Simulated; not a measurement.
## V2Pt: from a trial structure to a relaxed crystal

The calculation used DFT PBE, scalar-relativistic, plane waves, PAW. Cutoff 420 eV, Γ-centred k mesh, Gaussian smearing, no spin polarisation in the final step.

The start puts V2Pt on the 2H molybdenite structure type (P6_3/mmc, No. 194), with Pt in place of Mo, V in place of S, at a guessed volume.

```
V Pt
1.0
     2.83860    0.00000    0.00000
    -1.41930    2.45830    0.00000
     0.00000    0.00000   11.04098
V Pt
4 2
Direct
  0.33333 0.66667 0.62750
  0.66667 0.33333 0.12750
  0.33333 0.66667 0.87250
  0.66667 0.33333 0.37250
  0.33333 0.66667 0.25000
  0.66667 0.33333 0.75000
```

Cell and atoms relax at zero pressure; the relaxation can't lower the symmetry of the start. After a coarse first stage the cell is made exact in the group found at 0.06 Å.

Formation energies are uncorrected and refer to the elements' standard structures at the same level.

(1) What does it relax into?

(2) What are its volume, energy, density and gap?

Results:

(1) It keeps P6_3/mmc (No. 194), but not the shape of the type it started on. Conventional cell: a = 2.725 Å, c = 13.372 Å. V has 3 Pt at 2.72 Å and 9 V at 2.72–2.74 Å; Pt is coordinated by 6 V at 2.72 Å and 6 Pt at 2.72 Å.

```
V Pt
1.0
     2.72473    0.00000    0.00000
    -1.36236    2.35968    0.00000
     0.00000    0.00000   13.37204
V Pt
4 2
Cartesian
  0.0000 1.5731 7.8086
  1.3624 0.7866 1.1225
  0.0000 1.5731 12.2495
  1.3624 0.7866 5.5635
  0.0000 1.5731 3.3430
  1.3624 0.7866 10.0290
```

(2) The volume per atom is 14.33 Å³. The density is 11.47 g/cm³, the energy over the elements is -0.13 eV/atom and the gap on the 18×18×4 mesh is 0 eV (a metal).

The final run used a 18×18×4 mesh on its 6-atom cell and 0.10 eV smearing. For metals, differences of a few meV/atom aren't resolved. Spin–orbit coupling is left out. A structure relaxed within its symmetry needn't be a true minimum.

Cost: 3 runs of about 5.5 core-minutes in all, on Intel Xeon Platinum 8259CL (Skylake/Cascade Lake) (shared hosts).